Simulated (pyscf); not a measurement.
`[O]=[Zr]([F])[Cl]` + `[ClH]` → `[O]=[Zr]([Cl])[Cl]` + `[FH]` (four-centre exchange; singlet surface; F–Zr, Cl–H broken, Cl–Zr, F–H formed). PySCF, gas phase, ωB97X-D3(BJ)/def2-SVP geometries. Energies in eV from the separated reactants.

| level | barrier | reaction energy |
|---|---|---|
| ωB97X-D3(BJ)/def2-TZVP | ? | -0.07 |
| r²SCAN/def2-TZVP | ? | ? |
| B3LYP-D3(BJ)/def2-TZVP | -0.66 | +0.07 |
| PBE0-D3(BJ)/def2-TZVP | -0.72 | +0.01 |
| ωB97M-D3(BJ)/def2-TZVP | -0.58 | +0.09 |
| HF/def2-TZVP | -0.14 | -0.02 |

Question: Complete the blanks.

Answer: 
- ωB97X-D3(BJ)/def2-TZVP, barrier: -0.78
- r²SCAN/def2-TZVP, barrier: -0.76
- r²SCAN/def2-TZVP, reaction energy: +0.10

On the reactant side the descent ends in an adduct with a Cl–Zr contact, 0.89 eV under the separated species and 0.10 eV under the saddle at ωB97X-D3(BJ)/def2-TZVP. On the product side the descent ends in an adduct with a F–Zr contact, 0.97 eV under the separated species and 0.26 eV under the saddle at ωB97X-D3(BJ)/def2-TZVP. At ωB97X-D3(BJ), r²SCAN, B3LYP-D3(BJ), PBE0-D3(BJ), ωB97M-D3(BJ), HF the saddle lies under the separated reactants, which points to a path from their complex (located at ωB97X-D3(BJ) alone). At ωB97X-D3(BJ), r²SCAN, B3LYP-D3(BJ), PBE0-D3(BJ), ωB97M-D3(BJ), HF the saddle lies under the separated products, which points to a path from their complex (located at ωB97X-D3(BJ) alone), and parting the products costs more than the saddle. What is counted as formed (Cl–Zr) is already present as a longer contact in the reactant adduct; forming that adduct is a step of its own. What is counted as broken (F–Zr) persists as a longer contact in the product adduct; parting that adduct is a step of its own. This is the saddle that the search found; another between the same sides may lie lower. Elements past Kr carry the def2 core potentials, without spin-orbit coupling.
